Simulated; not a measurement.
The input, for the program:

```yaml
crystal:
  periodic: [false, false, false]
  atoms:
    - {symbol: Al, position_ang: [0.000000, 0.000000, 1.247330]}
    - {symbol: C, position_ang: [0.000000, 0.000000, -3.303046]}
    - {symbol: H, position_ang: [0.000000, 3.307231, 2.984809]}
    - {symbol: H, position_ang: [0.000000, -3.307231, 2.984810]}
basis:
  gaussian: {orbitals: 6-31G, fitting: {mean_field: def2-universal-jkfit}}
magnetization: {spin_polarized: true, initial_magnetization: 3}
hamiltonian: {xc: hf}
output: {orbitals: {seedname: orbitals}}
```

```sh
$ dft run in.yaml --threads 1 --pin off --events-out ev --progress --plain --max-ram 2393MiB
```

**Question.** Roughly how long does this take on 1 thread of Intel Xeon, shared host, and how much host memory?

**Answer.** 4 s wall and 0.07 GiB.

```
239 factors; integrals over basis functions are off by at most 1.9e-1 eV
mean field evaluation 1: about -7629.8853 eV, gradient 7.8e0 eV
mean field evaluation 2: about -7632.2703 eV, gradient 4.5e0 eV
mean field evaluation 4: about -7633.6537 eV, gradient 5.4e-1 eV
mean field evaluation 8: about -7633.6633 eV, gradient 1.8e-5 eV
mean field evaluation 16: about -7633.6633 eV, gradient 6.5e-4 eV
mean field evaluation 32: about -7633.6386 eV, gradient 4.0e-2 eV
mean field evaluation 64: about -7633.6305 eV, gradient 3.5e-2 eV
mean field evaluation 96: about -7633.5642 eV, gradient 1.2e-1 eV
mean field evaluation 128: about -7632.5524 eV, gradient 3.4e0 eV
mean field evaluation 160: about -7633.6601 eV, gradient 2.5e-2 eV
mean field evaluation 192: about -7632.7629 eV, gradient 1.7e-1 eV
mean field evaluation 224: about -7632.3806 eV, gradient 3.5e0 eV
mean field evaluation 256: about -7632.2555 eV, gradient 4.6e0 eV
mean field evaluation 288: about -7633.6633 eV, gradient 5.7e-6 eV
mean field evaluation 320: about -7633.5914 eV, gradient 7.9e-2 eV
mean field -7633.66325122 eV, -280.5319501995 hartree, gradient 3.0e-6 eV, S^2 4.674367; 14 other end points of the search recorded, 0 dependent functions left out
reference -7633.66325122 eV, -280.5319501995 hartree; 12, 9 occupied and 14, 17 virtual orbitals, 239 factors
Total energy: -7633.66325122 eV, -280.5319501995 hartree
```
